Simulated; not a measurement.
CuCl (zinc blende, F-43m), PBE in a plane-wave PAW code, all energies at zero smearing, with the estimated change up to a 700 eV cutoff added, with one set of potentials and settings (totals compare only within such a set). Cell of 2 atoms (1 Cu, 1 Cl): -7705.446 eV.

```json
[
 {"element": "Cu", "reference phase": "Fm-3m, 1 atoms in the cell", "E (eV/atom)": "-6625.1847"},
 {"element": "Cl", "reference phase": "Cmce, 4 atoms in the cell", "E (eV/atom)": "-1079.4982"}
]
```

Formation energy per atom, worked out: (-7705.446 − 1×(-6625.1847) − 1×(-1079.4982))/2 = -0.381 eV/atom (-37 kJ per mol of atoms), at 0 K, without zero-point energy or fitted corrections.

Measured, for comparison: ΔH_f (eV/atom) -0.71 [room temperature; 298 K; as given in CRC Handbook of Chemistry and Physics, Standard Thermodynamic Properties of Chemical Substances] against -0.38. The calculation is for a static lattice.

The PBE relaxation kept the symmetry of its start. No spin polarisation was allowed. The references are the lowest solids computed at this level, not always the standard phases (solids in place of the gases).

Potentials: the earlier of the program's two PAW sets.
